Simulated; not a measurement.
Pulling on the N1–H2 bond and 2 like it together in NH3 (SMILES N) (multiplicity 1 held, fragments rigid). Energies count from the point at 1.014 Å.
Geometry at that point (charge 0, multiplicity 1):
```xyz
4

N      0.0004    -0.0009     0.1116
H     -0.5856    -0.7374    -0.2646
H     -0.3489     0.8782    -0.2523
H      0.9319    -0.1345    -0.2646
```

Signs of static correlation in cc-pVTZ, with CASSCF(6,6), from runs.

| R (Å) | T1 of restricted CCSD | ⟨S²⟩ of UHF | largest double amplitude of restricted CCSD | weight of the CASSCF reference in MRCISD | CASSCF natural occupations |
|---|---|---|---|---|---|
| 0.811 | 0.005 | 0.000 | 0.036 | 0.961 | 1.99 1.99 1.98 0.02 0.01 0.01 |
| 0.912 | 0.005 | 0.000 | 0.037 | 0.957 | 1.98 1.98 1.98 0.02 0.01 0.01 |
| 1.014 | 0.006 | 0.000 | 0.037 | 0.955 | 1.98 1.98 1.98 0.02 0.02 0.02 |
| 1.115 | 0.008 | 0.000 | 0.044 | 0.953 | 1.97 1.97 1.97 0.03 0.03 0.03 |
| 1.216 | 0.010 | 0.000 | 0.047 | 0.951 | 1.96 1.96 1.96 0.04 0.04 0.04 |
| 1.368 | 0.016 | 0.000 | 0.062 | 0.949 | 1.93 1.93 1.93 0.08 0.06 0.06 |
| 1.520 | … | 1.232 | 0.092 | 0.949 | 1.89 1.89 1.88 0.13 0.10 0.10 |
| 1.774 | … | 2.252 | 0.162 | 0.952 | 1.76 1.76 1.71 0.30 0.23 0.23 |
| 2.027 | 0.068 | 2.664 | 0.281 | 0.956 | 1.58 1.58 1.47 0.53 0.42 0.42 |
| 2.331 | 0.066 | 2.870 | 0.535 | 0.961 | 1.36 1.36 1.24 0.76 0.64 0.64 |
| 2.737 | 0.088 | 2.966 | 0.839 | 0.963 | 1.18 1.18 1.11 0.89 0.82 0.82 |
| 3.243 | 0.101 | 2.998 | 0.962 | 0.964 | 1.08 1.08 1.05 0.95 0.92 0.92 |

Q: Fill in the missing entries.

A: 
- 1.520, T1 of restricted CCSD: 0.026
- 1.774, T1 of restricted CCSD: 0.044

Doubts at one or more of the structures used: a restricted determinant that unrestricted orbitals would lower (R-CCSD(T)/cc-pVTZ); T1 above 0.05 (R-CCSD(T)/cc-pVTZ, U-CCSD(T)/cc-pVTZ); other coupled-cluster roots lie near (R-CCSD(T)/cc-pVTZ); a spin-contaminated determinant (U-CCSD(T)/cc-pVTZ); the program's own flag: large difference (U-CCSD(T)/cc-pVTZ).
